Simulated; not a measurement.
System: 1,1,1,2,2,3,3,3-octafluoropropane, C3F8, net charge 0, singlet state. SMILES: FC(F)(F)C(F)(F)C(F)(F)F
Structure (B3LYP-D3(BJ)/def2-TZVP minimum search):
```xyz
11

F     -1.3278    -1.4307     0.5667
C     -1.2764    -0.1097     0.3897
F     -2.4044     0.2895    -0.1994
F     -1.1792     0.4842     1.5800
C     -0.0723     0.2771    -0.5182
F     -0.2397    -0.3272    -1.7096
F     -0.0955     1.6120    -0.6927
C      1.3342    -0.1117     0.0244
F      2.2569     0.2756    -0.8572
F      1.4264    -1.4318     0.1918
F      1.5729     0.4913     1.1898
```


Quantity: enthalpy of formation at 298 K (from the atomisation energy, B3LYP-D3(BJ)/def2-TZVP harmonic zero-point and thermal terms from the program, and the atoms' enthalpies of formation in the G2/97 table; no spin-orbit terms, and no core term in the frozen-core levels), in kcal/mol. Cores are frozen in the correlated levels unless marked. Open shells are spin-unrestricted. Spin-orbit coupling is left out. Non-relativistic. The coupled-cluster limit lacks core correlation, which all-electron functionals hold. CBS marks a two-point X^-3 extrapolation of the correlation energy; Hartree-Fock from the larger set. [CCSD(T)-MP2]/basis is that difference in the basis named.

```tsv
level	program	enthalpy of formation at 298 K (kcal/mol)	minus last row
r2SCAN/def2-TZVPD	unnamed code	-434.0	-10.2
r2SCAN-D4/def2-TZVPD	unnamed code + dftd4	-435.6	-11.8
B97M-V/def2-TZVPD	unnamed code	-420.6	3.2
PBE0-D4/def2-TZVPD	unnamed code + dftd4	-431.1	-7.3
r2SCANh/def2-TZVPD	unnamed code	-414.7	9.1
CAM-B3LYP-D4/def2-TZVPD	unnamed code + dftd4	-428.9	-5.1
LC-wPBE/def2-TZVPD	unnamed code	-437.7	-13.9
wB97X/def2-TZVPD	unnamed code	-423.6	0.2
RI-MP2/aug-cc-pVTZ	unnamed code	-463.7	-39.9
SCS-MP2/aug-cc-pVTZ	unnamed code	-421.2	2.6
SCS-MP2/cc-pVTZ	unnamed code	-411.4	12.4
CCSD/aug-cc-pVTZ	unnamed code	-368.0	55.8
CCSD(T)/cc-pVTZ	unnamed code	-388.7	35.1
RI-MP2/CBS(cc-pVTZ,cc-pVQZ)+[CCSD(T)-MP2]/cc-pVDZ	unnamed code	-426.9	-3.1
RI-MP2/CBS(aug-cc-pVTZ,aug-cc-pVQZ)+[CCSD(T)-MP2]/aug-cc-pVTZ	unnamed code	-423.8	0.0
```
